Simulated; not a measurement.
Relaxed structures of C₃H₂S, closed shell (PBE0-D4/def2-TZVP; forces vanish, vibrations not checked; lower isomers may exist, and structures with a doubtful reference or unclear bonds are left out; Å). Computed with an electronic-structure code (basis: def2-TZVPP); correlated methods freeze the cores.

Question: Rank them by CCSD(T) energy, lowest first, and give each one's height above the lowest. Links in brackets join atoms within 1.22 times the sum of their covalent radii (1.1 for two metals). (To be estimated.)
A.
C₃H₂S (SC1=C=C1)
```
6
angstrom
S -1.3195 0.4253 -1.1072
C -0.0655 0.0480 -0.0531
C 0.9472 0.4930 0.8462
C 0.7101 -0.8481 0.5560
H -1.2467 1.7641 -0.9586
H 0.9744 -1.8823 0.7167
```
B.
C₃H₂S (C#CC=S)
```
6
angstrom
S 1.7022 0.1810 1.6036
C -0.2562 0.0749 -0.2264
C -1.0803 0.6018 -0.9299
C 0.6973 -0.5709 0.5833
H -1.8036 1.0844 -1.5448
H 0.7250 -1.6580 0.4824
```
C.
C₃H₂S ([CH][C][C][SH])
```
6
angstrom
S 0.6957 -1.8061 0.4815
C -0.2634 0.4859 -0.1950
C 0.6735 -0.1598 0.5691
C -1.0434 1.1802 -0.8212
H -1.7206 1.7963 -1.3639
H 1.7114 -2.0521 1.3394
```

Answer: By the calculation: B (0.00 kcal/mol), A (32.77 kcal/mol), C (40.33 kcal/mol). Heights count from the lowest.

T1 diagnostic: at most 0.024. The restricted Hartree–Fock reference is unstable towards an unrestricted one at one or more of these structures.

For scale, one of the runs: CCSD(T)/def2-TZVPP, 163 basis functions, launched by `dft run in.yaml --threads 2 --pin off --events-out ev --progress --plain --max-ram 4352MiB`. The run took 24 s on 2 CPU threads of an Arm Neoverse V1 (shared host), with 1.2 GiB of host memory at its peak.
